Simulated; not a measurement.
A run for the program: R-CAM-B3LYP/def2-TZVPPD on CH4O (SMILES CO) with ghost functions. Files ending in .json are basis or fitting sets from the Basis Set Exchange.

Input:
```yaml
crystal:
  periodic: [false, false, false]
  atoms:
    - {symbol: C, position_ang: [0.28257362, -0.12593661, 3.40201941]}
    - {symbol: O, position_ang: [0.51564463, 0.12182379, 1.99656443]}
    - {symbol: H, position_ang: [1.22910404, -0.08487593, 3.93798257]}
    - {symbol: H, position_ang: [-0.13458604, -1.12712432, 3.46334478]}
    - {symbol: H, position_ang: [-0.42809254, 0.59666154, 3.80150187]}
    - {symbol: H, position_ang: [0.95718719, 0.96878059, 1.86042356]}
basis:
  gaussian:
    orbitals: def2-TZVPPD.json
    ghost_atoms:
      - {symbol: Al, position_ang: [-0.93399048, -0.20950248, 0.66319500]}
      - {symbol: H, position_ang: [-1.00403283, -1.79703820, 0.73833161]}
      - {symbol: H, position_ang: [-0.19991915, 0.49795950, -0.56239399]}
      - {symbol: H, position_ang: [-2.12697173, 0.59237235, 1.36059115]}
hamiltonian:
  xc: {name: CAM-B3LYP}
scf: {lower_state_search: off}
```

**Question.** Predict the final total energy.

**Answer.** -115.7257 hartree.
